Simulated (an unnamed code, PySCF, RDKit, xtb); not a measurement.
# Solving PO2, step by step

Given the formula PO2 (odd number of electrons) and nothing else, which arrangement of the atoms is the most stable in the gas at 298.15 K, and what are its properties?

Plan: many cheap relaxations first (GFN2-xTB), then density-functional screening, relaxation at PBE0-D3(BJ)/def2-SVP, vibrations and a final energy. The numbers are computed, not measured.

3 further runs of the same task are left out: 3 set aside as unsound or not needed.

## Step 1: Candidates

All bonding patterns within simple valence rules are listed by program: one Lewis structure each, at most two rings and one unusual centre or charged pair. O–O, O–halogen and N–halogen bonds and N–N–N chains are not drawn. That gives 1 candidate.

```csv
label,SMILES,spin
c790,[O]P=O,doublet
```

Candidates are built by distance geometry, with a force field where one applies, in up to four conformers (letters a to d). 1 start with atoms placed at random is added, to find patterns that the rules miss.

## Step 2: First filter: tight binding

All 2 starts are relaxed the same way. One of them, c841 (atoms placed at random), in full:

start.xyz reads:

```xyz
3
c841
O      0.049360     0.091060     1.075040
O      1.329750     0.737620     0.468570
P     -1.508070     0.072660     0.314070
```

Command:

```
$ xtb start.xyz --gfn 2 --opt --uhf 1
```

Standard output, shortened:

```text
* xtb version 6.7.1
[...]
          :  # basis functions                  18          :
[...]
          :  # electrons                        17          :
[...]
          :  Hamiltonian                  GFN2-xTB          :
[...]
          :  net charge                          0          :
          :  unpaired electrons                  1          :
[...]
   *** convergence criteria satisfied after 30 iterations ***
[...]
   *** GEOMETRY OPTIMIZATION CONVERGED AFTER 7 ITERATIONS ***
[...]
   *** convergence criteria satisfied after 3 iterations ***
[...]
         ::                     SUMMARY                     ::
         :::::::::::::::::::::::::::::::::::::::::::::::::::::
         :: total energy             -10.487827136910 Eh    ::
         :: gradient norm              0.000312034862 Eh/a0 ::
         :: HOMO-LUMO gap              0.614077475472 eV    ::
         ::.................................................::
         :: SCC energy               -10.511112895897 Eh    ::
         :: -> isotropic ES            0.026443729173 Eh    ::
         :: -> anisotropic ES          0.000920612372 Eh    ::
         :: -> anisotropic XC         -0.006566986625 Eh    ::
         :: -> dispersion             -0.001133940684 Eh    ::
         :: repulsion energy           0.023285758987 Eh    ::
         :: add. restraining           0.000000000000 Eh    ::
         :: total charge              -0.000000000000 e     ::
         :::::::::::::::::::::::::::::::::::::::::::::::::::::
[...]
         9        1.0000           -0.3682236             -10.0199 (HOMO)
        10        0.0000           -0.3456567              -9.4058 (LUMO)
[...]
     #   Z          covCN         q      C6AA      α(0)
     1   8          1.781     0.053    13.804     5.017
     2   8          1.018    -0.336    20.362     6.054
     3  15          0.854     0.283   173.199    24.460
[...]
     #   Z sym  total        # sym  WBO       # sym  WBO       # sym  WBO
 ---------------------------------------------------------------------------
     1   8      2.814 --     3      1.742     2      1.072
     2   8      1.759 --     1      1.072     3      0.687
     3  15      2.429 --     1      1.742     2      0.687
 ---------------------------------------------------------------------------
[...]
molecular dipole:
                 x           y           z       tot (Debye)
 q only:       -1.493      -0.367      -0.048
   full:       -1.432      -0.363      -0.025       3.754
molecular quadrupole (traceless):
[...]
          | TOTAL ENERGY              -10.487827136910 Eh   |
          | GRADIENT NORM               0.000312034862 Eh/α |
          | HOMO-LUMO GAP               0.614077475472 eV   |
           -------------------------------------------------
[...]
```

## Step 3: What the search left

2 of the 2 relaxations converged. 2 distinct structures remain:

```csv
label,start,SMILES after,spin,energy (kcal/mol)
c790a,drawn,[O][P][O] ‡,doublet,0.0
c841,random,[O][O][P] ‡,doublet,93.2
```

‡ marks the bonded skeleton alone, with all bonds drawn single: no Lewis structure was assigned that passes a check against the bond lengths.

GFN2-xTB has no spin polarisation, so it can't rank spin states and is rough for open shells.

## Step 4: Single points on the low minima

A choice of the minima (the low ones first, few conformers of a pattern, up to a cap) and the lowest that fell apart get a single point at r2SCAN-D4/def2-SVP on the tight-binding geometry, and one at HF/STO-3G for comparison. The first, c790a:

input.yaml reads:

```yaml
crystal:
  periodic: [false, false, false]
  atoms:
    - symbol: O
      position_ang: [1.397464, -1.460498, -2.993476]
    - symbol: O
      position_ang: [-1.124084, -1.965538, -3.190366]
    - symbol: P
      position_ang: [0.021803, -1.060657, -3.293931]
basis:
  gaussian: {orbitals: def2-SVP}
hamiltonian: {xc: r2scan, dispersion: d4}
magnetization: {spin_polarized: true, initial_magnetization: 1}
scf: {lower_state_search: "off"}
```

Command:

```
$ dft run input.yaml --threads 1 --pin off --max-ram 2610MiB --events-out events.jsonl --progress --plain --runs-dir runs
```

Standard output, shortened:

```text
Warning: RAYON_NUM_THREADS=1 ignored (pool sized by the plan → 1); use --threads N
Functional definition: r2SCAN
  name "r2SCAN"
[...]
493 factors; their error is unknown
[...]
mean field -13372.98655037 eV, -491.4481911904 hartree, gradient 3.0e-6 eV, S^2 0.755434; 0 other end points of the search recorded, 0 dependent functions left out
reference -13372.98655534 eV, -491.4481913728 hartree; 16, 15 occupied and 30, 31 virtual orbitals, 493 factors
Total energy: -13372.99620840 eV, -491.4485461162 hartree
Checks for a lower state left out: stability, starts, cluster_reference, orbital_swaps, neighbouring_geometries, increment
```

Wall time 2.2 s (1 thread of Arm Neoverse V1, shared host).

Relative energies in kcal/mol, each column from its lowest structure that stays in one piece:

```csv
label,SMILES,spin,GFN2-xTB,HF/STO-3G,r2SCAN-D4/def2-SVP
c790a,[O][P][O] ‡,doublet,0.0,6.4,0.0
c841,[O][O][P] ‡,doublet,93.2,0.0,106.4
```

‡ marks the bonded skeleton alone, with all bonds drawn single: no Lewis structure was assigned that passes a check against the bond lengths.

## Step 5: Relaxing the best candidates

2 candidates are relaxed at PBE0-D3(BJ)/def2-SVP (chosen among the lowest in one piece). The first, c790a:

input.yaml reads:

```yaml
crystal:
  periodic: [false, false, false]
  atoms:
    - {symbol: O, position_ang: [1.397464, -1.460498, -2.993476]}
    - {symbol: O, position_ang: [-1.124084, -1.965538, -3.190366]}
    - {symbol: P, position_ang: [0.021803, -1.060657, -3.293931]}
basis:
  gaussian:
    orbitals: def2-SVP
hamiltonian:
  xc: {name: PBE0}
  dispersion: d3bj
relax:
  f_tol: 0.003
magnetization:
  spin_polarized: true
  initial_magnetization: 1
```

Command:

```
$ dft run input.yaml --threads 1 --pin off --max-ram 2610MiB --events-out events.jsonl --progress --plain --runs-dir runs
```

Standard output, shortened:

```text
Warning: RAYON_NUM_THREADS=1 ignored (pool sized by the plan → 1); use --threads N
[...]
Functional definition: PBE0
  name "PBE0"
[...]
449 factors; integrals over basis functions are off by at most 2.4e-4 eV
[...]
mean field -13367.61519360 eV, -491.2507974699 hartree, gradient 1.3e-5 eV, S^2 0.756020; 0 other end points of the search recorded, 0 dependent functions left out
[...]
reference -13367.61520632 eV, -491.2507979371 hartree; 16, 15 occupied and 30, 31 virtual orbitals, 449 factors
relax step   1: F+E_penalty+E_count = -13367.64946292 eV  Δ(F+E_penalty+E_count) = +0.000e0 eV  max|allowed force component| = 1.960e0 eV/Å  Δτ_max = 0.0000 Å  (34 SCF iters, accepted)
[...]
relax step   4: F+E_penalty+E_count = -13367.78764782 eV  Δ(F+E_penalty+E_count) = -1.156e-2 eV  max|allowed force component| = 1.467e-1 eV/Å  Δτ_max = 0.0343 Å  (34 SCF iters, accepted)
[...]
relax step   5: F+E_penalty+E_count = -13367.78820727 eV  Δ(F+E_penalty+E_count) = -5.594e-4 eV  max|allowed force component| = 2.414e-3 eV/Å  Δτ_max = 0.0058 Å  (33 SCF iters, accepted)
449 factors; integrals over basis functions are off by at most 2.5e-4 eV
[...]
mean field -13367.75417708 eV, -491.2559050186 hartree, gradient 8.3e-5 eV, S^2 0.755511; 1 other end points of the search recorded, 0 dependent functions left out
[...]
reference -13367.75418952 eV, -491.2559054756 hartree; 16, 15 occupied and 30, 31 virtual orbitals, 449 factors
Total energy: -13367.78821970 eV, -491.2571560618 hartree
Atom 0 at     1.465045    -1.411959    -2.998204 Å, force    -0.002414     0.000247    -0.000397 eV/Å
Atom 1 at    -1.203574    -1.946455    -3.206578 Å, force     0.002165     0.001164    -0.000040 eV/Å
Atom 2 at     0.033712    -1.128279    -3.272991 Å, force     0.000249    -0.001411     0.000437 eV/Å
Dipole moment:    -0.051226     0.290874    -0.090072 e Å
```

It took 8.4 s on 1 thread of Arm Neoverse V1, shared host.

Energy change by step (eV): 0.0000, -0.0703, -0.1266, -0.1382, -0.1387.

After the run. Bond lengths: O1–P3 1.485 Å, O2–P3 1.485 Å. Angles: O1–P3–O2 133.6°.

## Step 6: The relaxed candidates

```csv
label,spin,r2SCAN-D4/def2-SVP (kcal/mol),"PBE0-D3(BJ)/def2-SVP, relaxed (kcal/mol)",time
c790a,doublet,0.0,0.0,8.4 s
c841,doublet,106.4,99.8,33 s
```

c790a: Bond lengths: O1–P3 1.485 Å, O2–P3 1.485 Å. Angles: O1–P3–O2 133.6°.

c841: Bond lengths: O1–O2 1.299 Å, O1–P3 1.675 Å. Angles: O2–O1–P3 121.0°.

## Step 7: Harmonic analysis of the finalists

The lowest few in one piece go on as finalists. Harmonic vibrations at PBE0-D3(BJ)/def2-SVP test each finalist and give the zero-point energy and the thermal terms. The first, c790a:

input.yaml reads:

```yaml
crystal:
  periodic: [false, false, false]
  atoms:
    - symbol: O
      position_ang: [1.465045, -1.411959, -2.998204]
    - symbol: O
      position_ang: [-1.203574, -1.946455, -3.206578]
    - symbol: P
      position_ang: [0.033712, -1.128279, -3.272991]
basis:
  gaussian: {orbitals: def2-SVP}
phonons: {}
scf: {lower_state_search: off}
magnetization: {spin_polarized: true, initial_magnetization: 1}
hamiltonian: {xc: pbe0, dispersion: d3bj}
```

Command:

```
$ dft run input.yaml --threads 1 --pin off --max-ram 2610MiB --events-out events.jsonl --progress --plain --runs-dir runs
```

Standard output, shortened:

```text
Warning: RAYON_NUM_THREADS=1 ignored (pool sized by the plan → 1); use --threads N
[... 2 set-up lines as earlier in the session ...]
[...]
447 factors; integrals over basis functions are off by at most 2.5e-4 eV
[...]
mean field -13367.75417733 eV, -491.2559050275 hartree, gradient 2.8e-6 eV, S^2 0.755511; 0 other end points of the search recorded, 0 dependent functions left out
[...]
reference -13367.75418976 eV, -491.2559054846 hartree; 16, 15 occupied and 30, 31 virtual orbitals, 447 factors
[...]
447 factors; integrals over basis functions are off by at most 2.5e-4 eV
mean field -13367.75416308 eV, -491.2559045040 hartree, gradient 9.0e-7 eV, S^2 0.755498; 0 other end points of the search recorded, 0 dependent functions left out
[...]
reference -13367.75417552 eV, -491.2559049610 hartree; 16, 15 occupied and 30, 31 virtual orbitals, 447 factors
[...]
447 factors; integrals over basis functions are off by at most 2.5e-4 eV
[...]
reference -13367.75406823 eV, -491.2559010184 hartree; 16, 15 occupied and 30, 31 virtual orbitals, 447 factors
[...]
447 factors; integrals over basis functions are off by at most 2.5e-4 eV
mean field -13367.75405268 eV, -491.2559004468 hartree, gradient 1.4e-6 eV, S^2 0.755531; 0 other end points of the search recorded, 0 dependent functions left out
[...]
reference -13367.75406512 eV, -491.2559009039 hartree; 16, 15 occupied and 30, 31 virtual orbitals, 447 factors
Total energy: -13367.78821995 eV, -491.2571560707 hartree
Atom 0 at     1.465045    -1.411959    -2.998204 Å, force    -0.002440     0.000254    -0.000403 eV/Å
Atom 1 at    -1.203574    -1.946455    -3.206578 Å, force     0.002187     0.001181    -0.000042 eV/Å
Atom 2 at     0.033712    -1.128279    -3.272991 Å, force     0.000253    -0.001435     0.000444 eV/Å
Dipole moment:    -0.051226     0.290874    -0.090072 e Å
Vibrations: 387.53 1085.90 1331.77 cm⁻¹, zero-point energy 0.173900 eV
Checks for a lower state left out: stability, starts, cluster_reference, orbital_swaps, neighbouring_geometries, increment
```

Wall time 6 s (1 thread of Arm Neoverse V1, shared host).

## Step 8: Thermal terms of the finalists

At 298.15 K and 1 atm, ideal gas, rigid rotor and harmonic oscillator:

```csv
label,SMILES,spin,point group,lowest mode (cm⁻¹),zero-point (kcal/mol),G − E (kcal/mol)
c790a,[O][P][O] ‡,doublet,C2v,388,4.0,-11.6
c841,[O][O][P] ‡,doublet,Cs,294,3.1,-13.2
```

‡ marks the bonded skeleton alone, with all bonds drawn single: no Lewis structure was assigned that passes a check against the bond lengths.

## Step 9: The final energy

Single points at CCSD(T)/def2-TZVPP on the refined geometries decide the order.

c790a, CCSD(T)/def2-TZVPP:

input.yaml reads:

```yaml
crystal:
  periodic: [false, false, false]
  atoms:
    - {symbol: O, position_ang: [1.465045, -1.411959, -2.998204]}
    - {symbol: O, position_ang: [-1.203574, -1.946455, -3.206578]}
    - {symbol: P, position_ang: [0.033712, -1.128279, -3.272991]}
basis:
  gaussian:
    orbitals: def2-TZVPP
magnetization:
  spin_polarized: true
  initial_magnetization: 1
correlation:
  method: ccsd_t
  frozen_orbitals: {O: 1, P: 5}
scf:
  omitted_lower_state_checks: [cluster_reference]
```

Command:

```
$ dft run input.yaml --threads 1 --pin off --max-ram 2610MiB --events-out events.jsonl --progress --plain --runs-dir runs
```

Standard output, shortened:

```text
Warning: RAYON_NUM_THREADS=1 ignored (pool sized by the plan → 1); use --threads N
Functional definition: HF
  name "HF"
[...]
668 factors; integrals over basis functions are off by at most 5.4e-4 eV
[...]
mean field -13348.02917223 eV, -490.5310244603 hartree, gradient 2.3e-6 eV, S^2 0.775283; 6 other end points of the search recorded, 0 dependent functions left out
7 core orbitals not correlated: weight in the atoms' cores, before any rotation towards them, 1.000 or more for the frozen orbitals, at most 0.000 for the correlated occupied ones
reference -13348.02917223 eV, -490.5310244603 hartree; 9, 8 occupied and 88, 89 virtual orbitals, 668 factors
second order -16.52513064 eV of doubles, -0.00000000 eV of singles
cycle   1  -15.61821395 eV  change    9.1e-1 eV  update   1.5e-1
[...]
cycle  12  -16.37774602 eV  change    7.0e-6 eV  update   1.3e-5
perturbative correction -0.86326666 eV, -0.0317244645 hartree
Total energy: -13365.27018491 eV, -491.1646199899 hartree
Checks for a lower state left out: cluster_reference
```

Run time: 17 s. Hardware: 1 thread of Arm Neoverse V1, shared host; peak memory 0.52 GiB.

## Step 10: c841 at CCSD(T)/def2-TZVPP

input.yaml reads:

```yaml
crystal:
  periodic: [false, false, false]
  atoms:
    - {symbol: O, position_ang: [0.119167, 0.119163, 1.055923]}
    - {symbol: O, position_ang: [1.138405, 0.681987, 0.479220]}
    - {symbol: P, position_ang: [-1.386532, 0.100191, 0.322537]}
basis:
  gaussian:
    orbitals: def2-TZVPP
magnetization:
  spin_polarized: true
  initial_magnetization: 1
correlation:
  method: ccsd_t
  frozen_orbitals: {O: 1, P: 5}
scf:
  omitted_lower_state_checks: [cluster_reference]
```

Command:

```
$ dft run input.yaml --threads 1 --pin off --max-ram 2610MiB --events-out events.jsonl --progress --plain --runs-dir runs
```

Standard output, shortened:

```text
Warning: RAYON_NUM_THREADS=1 ignored (pool sized by the plan → 1); use --threads N
[... 2 set-up lines as earlier in the session ...]
[...]
663 factors; integrals over basis functions are off by at most 1.1e-3 eV
[...]
mean field -13344.06602330 eV, -490.3853814234 hartree, gradient 1.4e-6 eV, S^2 1.748216; 17 other end points of the search recorded, 0 dependent functions left out
7 core orbitals not correlated: weight in the atoms' cores, before any rotation towards them, 1.000 or more for the frozen orbitals, at most 0.000 for the correlated occupied ones
reference -13344.06602330 eV, -490.3853814234 hartree; 9, 8 occupied and 88, 89 virtual orbitals, 663 factors
second order -14.29121366 eV of doubles, -0.00000000 eV of singles
cycle   1  -14.36856970 eV  change   -7.7e-2 eV  update   1.2e-1
[...]
cycle  17  -15.16748646 eV  change   -3.8e-6 eV  update   1.2e-5
perturbative correction -0.69451389 eV, -0.0255229146 hartree
Total energy: -13359.92802365 eV, -490.9682991846 hartree
Checks for a lower state left out: cluster_reference
```

Wall time 31 s (1 thread of Arm Neoverse V1, shared host); peak memory 0.56 GiB.

The reference is strongly spin-contaminated for c841 (⟨S²⟩ 1.75), so the correlated energies there are unreliable.

## Step 11: Putting it together

Energies in kcal/mol from c790a; G adds the thermal terms to the CCSD(T)/def2-TZVPP energy. The columns left of the relaxed level are at the tight-binding geometries.

```csv
label,SMILES,spin,GFN2-xTB,HF/STO-3G,r2SCAN-D4/def2-SVP,PBE0-D3(BJ)/def2-SVP,HF/def2-TZVPP,MP2/def2-TZVPP,CCSD(T)/def2-TZVPP,G,share at equilibrium,T1
c790a,[O][P][O] ‡,doublet,0.0,0.0,0.0,0.0,0.0,0.0,0.0,0.0,100.0 %,0.026
c841,[O][O][P] ‡,doublet,93.2,-6.4,106.4,99.8,91.4,142.9,123.2,121.6,< 0.1 %,0.047
```

‡ marks the bonded skeleton alone, with all bonds drawn single: no Lewis structure was assigned that passes a check against the bond lengths.

Lowest found: c790a, `[O][P][O]` ‡, a doublet of point group C2v. Bond lengths: O1–P3 1.485 Å, O2–P3 1.485 Å. Angles: O1–P3–O2 133.6°.

```xyz
3

O     1.4650   -1.4120   -2.9982
O    -1.2036   -1.9465   -3.2066
P     0.0337   -1.1283   -3.2730
```

‡ marks the bonded skeleton alone, with all bonds drawn single: no Lewis structure was assigned that passes a check against the bond lengths.

## Step 12: Density, orbitals and dipole (PBE0/def2-TZVPD)

input.yaml reads:

```yaml
crystal:
  periodic: [false, false, false]
  atoms:
    - {symbol: O, position_ang: [1.465045, -1.411959, -2.998204]}
    - {symbol: O, position_ang: [-1.203574, -1.946455, -3.206578]}
    - {symbol: P, position_ang: [0.033712, -1.128279, -3.272991]}
basis:
  gaussian:
    orbitals: def2-TZVPD
magnetization:
  spin_polarized: true
  initial_magnetization: 1
hamiltonian:
  xc: {name: PBE0}
output: {forces: true, orbitals: {seedname: orbitals}}
```

Command:

```
$ dft run input.yaml --threads 1 --pin off --max-ram 2610MiB --events-out events.jsonl --progress --plain --runs-dir runs
```

Standard output, shortened:

```text
Warning: RAYON_NUM_THREADS=1 ignored (pool sized by the plan → 1); use --threads N
[... 2 set-up lines as earlier in the session ...]
[...]
660 factors; their error is unknown
[...]
mean field -13376.78627243 eV, -491.5878284004 hartree, gradient 6.8e-6 eV, S^2 0.756569; 0 other end points of the search recorded, 0 dependent functions left out
[...]
reference -13376.78630770 eV, -491.5878296965 hartree; 16, 15 occupied and 107, 108 virtual orbitals, 660 factors
Total energy: -13376.78630770 eV, -491.5878296965 hartree
Atom 0 at     1.465045    -1.411959    -2.998204 Å, force    -1.079998     0.250865    -0.217861 eV/Å
Atom 1 at    -1.203574    -1.946455    -3.206578 Å, force     0.921055     0.651654    -0.061613 eV/Å
Atom 2 at     0.033712    -1.128279    -3.272991 Å, force     0.158943    -0.902519     0.279474 eV/Å
Dipole moment:    -0.052460     0.297879    -0.092241 e Å
```

Run time: 4.5 s. Hardware: 1 thread of Arm Neoverse V1, shared host.

## Step 13: Frequencies after a tight-binding relaxation (GFN2-xTB)

start.xyz reads:

```xyz
3
c790a
O      1.465045    -1.411959    -2.998204
O     -1.203574    -1.946455    -3.206578
P      0.033712    -1.128279    -3.272991
```

Command:

```
$ xtb start.xyz --gfn 2 --ohess tight --uhf 1
```

Standard output, shortened:

```text
* xtb version 6.7.1
[...]
          :  # basis functions                  18          :
[...]
          :  # electrons                        17          :
[...]
          :  Hamiltonian                  GFN2-xTB          :
[...]
          :  net charge                          0          :
          :  unpaired electrons                  1          :
[...]
   *** convergence criteria satisfied after 10 iterations ***
[...]
   *** GEOMETRY OPTIMIZATION CONVERGED AFTER 6 ITERATIONS ***
[...]
   *** convergence criteria satisfied after 3 iterations ***
[...]
         ::                     SUMMARY                     ::
         :::::::::::::::::::::::::::::::::::::::::::::::::::::
         :: total energy             -10.636281183745 Eh    ::
         :: gradient norm              0.000235812898 Eh/a0 ::
         :: HOMO-LUMO gap              3.254768723921 eV    ::
         ::.................................................::
         :: SCC energy               -10.695191596062 Eh    ::
         :: -> isotropic ES            0.034796959461 Eh    ::
         :: -> anisotropic ES          0.013870228898 Eh    ::
         :: -> anisotropic XC          0.000772662987 Eh    ::
         :: -> dispersion             -0.001177502049 Eh    ::
         :: repulsion energy           0.058910412317 Eh    ::
         :: add. restraining           0.000000000000 Eh    ::
         :: total charge               0.000000000000 e     ::
         :::::::::::::::::::::::::::::::::::::::::::::::::::::
[...]
         9        1.0000           -0.4221146             -11.4863 (HOMO)
        10                         -0.3025041              -8.2316 (LUMO)
[...]
     #   Z          covCN         q      C6AA      α(0)
     1   8          0.808    -0.263    19.144     5.865
     2   8          0.808    -0.263    19.144     5.865
     3  15          1.616     0.526   156.493    23.580
[...]
molecular dipole:
                 x           y           z       tot (Debye)
 q only:       -0.114       0.649      -0.201
   full:       -0.115       0.654      -0.202       1.764
molecular quadrupole (traceless):
[...]
          | TOTAL ENERGY              -10.636281183745 Eh   |
          | TOTAL ENTHALPY            -10.625708694409 Eh   |
          | TOTAL FREE ENERGY         -10.653980813479 Eh   |
          | GRADIENT NORM               0.000235659184 Eh/α |
[...]
```

[end of part 1 of 2]
